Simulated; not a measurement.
A nudged elastic band was laid between two geometries of C$_{2}$H$_{4}$Na (7 atoms, charge 1, multiplicity 1).

All numbers below come from RKS BHLYP-D4/6-31G*.

* movable images: 9
* climbing image: yes
* spring: 5.0 eV/Å²
* optimiser: quadratic models (default)
* start path: through a guess of the saddle point
* force threshold: 0.05 eV/Å
* iteration limit: 60
* end points: relaxed

Initial state:

```xyz
7
Properties=species:S:1:pos:R:3
C -0.644 0.258 -0.296
C 0.702 -0.076 0.103
Na 1.672 -2.174 0.900
H -1.298 -0.572 -0.539
H -0.780 1.109 -0.961
H -0.964 0.625 0.710
H 1.311 0.830 0.084
```

Final state:

```xyz
7
Properties=species:S:1:pos:R:3
C -0.500 0.027 -0.565
C 0.135 0.569 0.474
Na 1.188 -1.942 0.298
H -1.448 -0.478 -0.448
H -0.138 0.149 -1.576
H -0.273 0.524 1.473
H 1.036 1.151 0.345
```

Q: What changes between the two ends?

A: Bonds broken: C1–H6. Bonds formed: C1–Na3, C2–H6.

Q: Give the energies along the band, and the barrier.

A: The run converged. The highest image is number 2 of 0 to 10, 0.134 eV above the first end and 2.481 eV above the last; the last end lies 2.347 eV below the first. A vibrational analysis at the climbing image gives one clearly imaginary mode, 847i cm⁻¹: a first-order saddle point. The orbitals stay closed-shell, which can raise the energy where a bond breaks towards radicals; this wasn't checked here. Limits of this set-up: the dipole of an ion depends on the origin.

```json
{"image": "0", "path coordinate (Å)": "0.00", "energy (eV)": "0.000", "C1–H6 (Å)": "1.12", "C1–Na3 (Å)": "3.56", "C2–H6 (Å)": "1.91"}
{"image": "1", "path coordinate (Å)": "0.38", "energy (eV)": "0.049", "C1–H6 (Å)": "1.16", "C1–Na3 (Å)": "3.53", "C2–H6 (Å)": "1.62"}
{"image": "2", "path coordinate (Å)": "0.76", "energy (eV)": "0.134", "C1–H6 (Å)": "1.33", "C1–Na3 (Å)": "3.52", "C2–H6 (Å)": "1.27"}
{"image": "3", "path coordinate (Å)": "1.10", "energy (eV)": "-0.253", "C1–H6 (Å)": "1.59", "C1–Na3 (Å)": "3.55", "C2–H6 (Å)": "1.13"}
{"image": "4", "path coordinate (Å)": "1.44", "energy (eV)": "-1.167", "C1–H6 (Å)": "1.83", "C1–Na3 (Å)": "3.58", "C2–H6 (Å)": "1.08"}
{"image": "5", "path coordinate (Å)": "1.77", "energy (eV)": "-1.874", "C1–H6 (Å)": "2.00", "C1–Na3 (Å)": "3.57", "C2–H6 (Å)": "1.08"}
{"image": "6", "path coordinate (Å)": "2.11", "energy (eV)": "-2.119", "C1–H6 (Å)": "2.08", "C1–Na3 (Å)": "3.44", "C2–H6 (Å)": "1.08"}
{"image": "7", "path coordinate (Å)": "2.44", "energy (eV)": "-2.218", "C1–H6 (Å)": "2.10", "C1–Na3 (Å)": "3.25", "C2–H6 (Å)": "1.08"}
{"image": "8", "path coordinate (Å)": "2.78", "energy (eV)": "-2.289", "C1–H6 (Å)": "2.11", "C1–Na3 (Å)": "3.05", "C2–H6 (Å)": "1.08"}
{"image": "9", "path coordinate (Å)": "3.12", "energy (eV)": "-2.332", "C1–H6 (Å)": "2.11", "C1–Na3 (Å)": "2.87", "C2–H6 (Å)": "1.08"}
{"image": "10", "path coordinate (Å)": "3.45", "energy (eV)": "-2.347", "C1–H6 (Å)": "2.11", "C1–Na3 (Å)": "2.73", "C2–H6 (Å)": "1.08"}
```

Q: What is the geometry of the highest image?

A: 
```xyz
7
Properties=species:S:1:pos:R:3:forces:R:3
C -0.626 0.243 -0.506 0.00 0.00 -0.01
C 0.569 -0.033 0.127 0.00 -0.01 0.00
Na 1.572 -2.037 1.018 0.00 0.00 0.00
H -1.413 -0.499 -0.561 0.00 0.00 0.00
H -0.846 1.185 -0.999 0.00 0.00 0.00
H -0.458 0.288 0.809 0.00 0.00 0.00
H 1.202 0.853 0.111 0.00 0.00 0.00
```

Q: What are the harmonic wavenumbers there?

A: 847i, 181, 305, 319, 1042, 1130, 1239, 1342, 1375, 1443, 1631, 2247, 3186, 3209, 3304 cm⁻¹.

The run took 6.1 min on 1 thread of Arm Neoverse N1, with other jobs on the host, peak memory 0.11 GiB.
